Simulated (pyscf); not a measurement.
•C≡CH + H₂O -> H₂C=C•–OH, an addition across a multiple bond or ene-type step (doublet surface; H–O broken, C–O, C–H formed). Structures and frequencies: ωB97X-D3(BJ)/def2-SVP in PySCF. MP2 and CC: frozen core, UHF for open shells. ΔMP2 is the change of the MP2 total energy from the triple- to the quadruple-zeta basis. Energies in eV from the separated reactants.

GFN2-xTB: tblite. Open shells are run spin-polarised. 

Problem. In single points GFN2-xTB puts the saddle at 1.16 eV and the reaction energy at -2.41 eV. Should these be trusted to within a few kcal/mol? Compare with CCSD(T)/def2-TZVPP + ΔMP2(QZVPP).

Solution. CCSD(T)/def2-TZVPP + ΔMP2(QZVPP) gives ΔE‡ = 1.01 eV and ΔE = -2.32 eV. GFN2-xTB lies 0.15 eV over it in the barrier and 0.09 eV under it in the reaction energy, so on this step the two levels agree to within a few kcal/mol. CCSD(T)/def2-TZVPP + ΔMP2(QZVPP) has limits of its own, and with the large T1 and spin contamination named below this comparison can't settle a finer verdict. On the reactant side the descent ends in a complex, 0.28 eV under the separated species and 1.02 eV under the saddle at ωB97X-D3(BJ)/def2-TZVP. At ωB97X-D3(BJ) the barrier from the zero used here is 0.74 eV. From the product side, H₂C=C=O + H• lies, by one bond made or cut, 2.70 eV under this saddle at ωB97M-D3(BJ). H₂C=C•–OH lies 1.37 eV over its isomer H₃C–C•=O (electronic energy, ωB97M-D3(BJ)). One saddle was located; it need not be the lowest between these sides. The CCSD(T) − MP2 part came from the unnamed code, without density fitting, on the same reference. An open-shell T1 diagnostic exceeds 0.045. A UHF reference is spin-contaminated (<S²> up to 1.15), which harms MP2 most. C₂H has a Π state close over its Σ ground state, and the state reached was not checked.
